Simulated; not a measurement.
Gas-phase electronic energies from the program, PBE0-D4/def2-TZVP geometries. CCSD(T)/CBS is the MP2 limit (def2-TZVPP, def2-QZVPP) plus CCSD(T) − MP2 in def2-TZVPP, frozen cores. This one scheme is used for every species. DFT in def2-TZVPP. One conformer a species, not always the lowest.

Reaction (hydrogenolysis of a C–N bond): `NC(F)OCS` + H₂ → `FCOCS` + NH₃

`NC(F)OCS`:

Cartesian coordinates in Å:
```
N -0.617 1.635 1.266
C 0.109 0.972 0.273
F 1.468 0.801 0.621
O -0.445 -0.268 0.092
C 0.113 -0.990 -0.986
S -0.787 -2.510 -1.264
H -0.208 2.532 1.487
H -0.689 1.068 2.101
H 0.145 1.558 -0.654
H 0.024 -0.415 -1.915
H 1.167 -1.202 -0.803
H -0.279 -3.180 -0.218
```

H₂:

```xyz
2

H    -0.028    0.002    0.372
H     0.028   -0.002   -0.372
```

`FCOCS`:

Cartesian coordinates in Å:
```
F -1.461 0.418 1.507
C -1.476 -0.010 0.194
O -0.356 0.401 -0.475
C 0.826 -0.261 -0.067
S 2.178 0.092 -1.183
H -2.335 0.447 -0.299
H -1.558 -1.105 0.226
H 0.683 -1.348 -0.102
H 1.093 0.025 0.952
H 2.406 1.343 -0.754
```

NH₃:

Cartesian coordinates in Å:
```
N -0.201 0.031 0.195
H 0.484 0.776 0.238
H 0.300 -0.841 0.310
H -0.583 0.033 -0.743
```

CCSD(T)/CBS gives -44.0 kJ/mol.

(1) Another level gave -36.9 kJ/mol. Which?
A. PBE/def2-TZVPP
B. B2PLYP/def2-TZVPP
C. HF/def2-TZVPP
D. PBE-D4/def2-TZVPP

Largest T1 diagnostic among the species: 0.012.

## Answers

(1) D. PBE-D4 -36.9, B2PLYP -45.3, HF/def2-TZVPP -55.9, PBE -41.2 kJ/mol.

In def2-TZVPP, CCSD(T) changes the Hartree–Fock value by +13.2 kJ/mol (the triples alone add +4.1 kJ/mol) and MP2 changes it by +15.3 kJ/mol. The D4 term adds +6.7 kJ/mol with B3LYP and +3.7 kJ/mol with PBE0; it sums over pairs of atoms, weighted by their polarisabilities, and B3LYP, whose exchange is more repulsive, gets the larger term.

B3LYP here is the variant with VWN-RPA as its local correlation; programs differ in this.

CCSD(T)/CBS has its own doubt, a few kJ/mol and more with outer-core shells, so smaller differences from it don't rank the levels.

Wall-clock times of runs on species here (2 to 12 atoms): PBE0-D4/def2-TZVPP single point (4 runs), 0.05 to 3.4 s each on 2 to 4 threads; CCSD(T)/def2-QZVPP single point (2 runs), 0.15 to 10 s each on 2 threads; PBE0-D4/def2-TZVP relaxation (4 runs), 0.15 to 37 s each on 2 to 4 threads; CCSD(T)/def2-TZVPP single point (4 runs), 0.1 s to 5.9 min each on 2 to 4 threads. They ran on various AMD EPYC, Arm Neoverse and Intel Xeon processors (where recorded). Some hosts were shared, so the times are rough. The program was a development build.
